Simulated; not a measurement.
For zinc-blende MgS (metastable phase), PBE (PAW) gives:

- lattice parameter a: 5.697 Å
- cohesive energy: 3.71 eV/atom

Q: What does HSE06 (plane waves, PAW) give for the same quantities?

A: 
- lattice constant a: 5.663 Å (shrinks by 0.6 %)
- cohesive energy: 3.76 eV/atom (goes up by 0.05 eV/atom)

Changes are worked out from the printed values.

Unless a cell is named, each level is at its own relaxed cell (PBE 23.12, HSE06 22.70 Å³/atom).

The program's density-functional and Hartree–Fock values are scalar-relativistic unless marked +SOC, with PAW data made under PBE.

The program is a first-principles code.
